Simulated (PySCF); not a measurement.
Property card for 2,2-chlorofluoropropane (`CC(C)(F)Cl`)

Species: 2,2-chlorofluoropropane, C3H6ClF.
Geometry (GFN2-xTB, Å), atoms numbered from 1 in this order:
```
atom  x, y, z in Å
C1     1.2929   -0.1863   -0.0063
C2    -0.0446    0.5155   -0.1362
C3    -1.2445   -0.3894    0.0645
F4    -0.1253    1.0904   -1.3799
Cl5   -0.1174    1.8740    1.0469
H6     1.3538   -0.9805   -0.7476
H7     1.3948   -0.6102    0.9879
H8     2.1020    0.5192   -0.1797
H9    -1.2232   -0.8203    1.0608
H10   -1.2192   -1.1868   -0.6757
H11   -2.1640    0.1772   -0.0606
```

Some functional groups and rings: C–F bond and C–Cl bond.

**GFN2-xTB geometry**

```
Point group of the GFN2-xTB geometry                  : Cs
Rotational constants A, B, C of the GFN2-xTB geometry : 4.831, 3.149, 3.047 GHz
```

**PBE0/pcSseg-1 ground state and GIAO shieldings, non-relativistic (PySCF)**

```
Dipole moment                                               : 2.54 D
HOMO energy                                                 : -8.65 eV
LUMO energy                                                 : 0.75 eV
HOMO–LUMO gap                                               : 9.40 eV
Lowest Hirshfeld atomic charge                              : -0.13 e on C1/C3
Highest Hirshfeld atomic charge                             : +0.15 e on C2
13C chemical shifts (computed TMS as zero) by class         : 120.6 (C2), 34.7 (C1/C3) ppm
1H chemical shifts (computed TMS as zero) by class          : 1.88 (H6/H7/H8/H9/H10/H11) ppm
Isotropic shieldings of nuclei other than C and H, by class : 285 (F4), 631 (Cl5) ppm
Mayer bond orders between heavy atoms                       : C1–C2 0.99, C2–C3 0.99, C2–F4 0.92, C2–Cl5 1.01
```

Monoisotopic mass from the formula: 96.0142 u.

The dipole equals about 8.5 × 10⁻³⁰ C·m (1 D = 3.33564 × 10⁻³⁰ C·m). The rotational constants make it an asymmetric top with κ = (2B − A − C)/(A − C) = -0.89, nearer the prolate limit (−1). With B = h/(8π²I), that is 505.379 GHz u Å² over I, the principal moments of inertia are 104.6, 160.5 and 165.8 u Å² (most abundant isotopes); the inertial defect Ic − Ia − Ib is -99.3 u Å² (zero for a rigid planar frame, negative otherwise).

Geometry: GFN2-xTB; no solvent or vibrations. NMR classes are plain means over equivalent atoms (diastereotopic ones count apart unless rotation or inversion swaps them), as if these changed places fast; in this geometry the members of some classes differ.

For the NMR shielding job (PBE0/pcSseg-1), the run took 6.5 s of wall time on one thread of an x86-64 server, no GPU, shared host.
